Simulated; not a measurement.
The input, for the program:

```yaml
crystal:
  periodic: [false, false, false]
  atoms:
    - {symbol: F, position_ang: [0.000000, -0.606197, 1.621189]}
    - {symbol: Si, position_ang: [0.000000, 0.594494, 0.550881]}
    - {symbol: Si, position_ang: [0.000000, -0.184433, -1.647532]}
basis:
  gaussian: {orbitals: cc-pVDZ}
total_charge: 1
magnetization: {spin_polarized: false, initial_magnetization: 2}
correlation: {method: bccd_t, electrons: valence}
accuracy: high
scf: {lower_state_search: off}
```

```sh
$ dft run in.yaml --threads 1 --pin off --events-out ev --progress --plain --max-ram 2393MiB
```

(1) Roughly how long does this take on 1 thread of AMD EPYC, shared host, and how much host memory?

```
these checks for a lower state are left out or cut short: stability, starts, cluster_reference, orbital_swaps, neighbouring_geometries, increment
1004 factors; integrals over basis functions are off by at most 3.9e-9 eV
mean field evaluation 1: about -18414.0148 eV, gradient 5.7e1 eV
mean field evaluation 2: about -18414.0687 eV, gradient 5.7e1 eV
mean field evaluation 4: about -18421.2015 eV, gradient 5.4e0 eV
mean field evaluation 8: about -18421.4090 eV, gradient 7.0e-1 eV
mean field evaluation 16: about -18421.4513 eV, gradient 8.6e-3 eV
mean field -18421.45128712 eV, -676.9758482936 hartree, gradient 2.1e-8 eV, S^2 2.000000; 0 other end points of the search recorded, 0 dependent functions left out
11 core orbitals not correlated: weight in the atoms' cores, before any rotation towards them, 1.000 or more for the frozen orbitals, at most 0.000 for the correlated occupied ones
reference -18421.45128712 eV, -676.9758482936 hartree; 8, 6 occupied and 31, 33 virtual orbitals, 1004 factors
second order -8.37713601 eV of doubles, -0.09550841 eV of singles
cycle   1  -8.81519278 eV  change   -3.4e-1 eV  update   1.1e-1
cycle   2  -9.13808863 eV  change   -3.2e-1 eV  update   4.7e-2
cycle   3  -9.25921328 eV  change   -1.2e-1 eV  update   3.3e-2
cycle   4  -9.25330813 eV  change    5.9e-3 eV  update   1.7e-2
cycle   5  -9.25614968 eV  change   -2.8e-3 eV  update   1.2e-2
...
cycle  31  -9.26101737 eV  change    3.3e-8 eV  update   4.7e-8
cycle  32  -9.26101733 eV  change    3.7e-8 eV  update   2.4e-8
cycle  33  -9.26101733 eV  change    2.4e-9 eV  update   1.5e-8
cycle  34  -9.26101732 eV  change    4.0e-9 eV  update   8.8e-9
cycle  35  -9.26101732 eV  change    1.1e-9 eV  update   5.8e-9
cycle  36  -9.26101732 eV  change    3.1e-9 eV  update   4.4e-9
cycle  37  -9.26101732 eV  change    2.1e-9 eV  update   3.3e-9
cycle  38  -9.26101732 eV  change  -5.9e-10 eV  update   2.3e-9
cycle  39  -9.26101732 eV  change   2.6e-10 eV  update   1.6e-9
cycle  40  -9.26101732 eV  change  -4.4e-10 eV  update  9.5e-10
perturbative correction -0.32268358 eV, -0.0118584029 hartree
Total energy: -18431.03498802 eV, -677.3280428055 hartree
Checks for a lower state left out: stability, starts, cluster_reference, orbital_swaps, neighbouring_geometries, increment
```

Results:

(1) 8.5 s wall and 0.23 GiB.
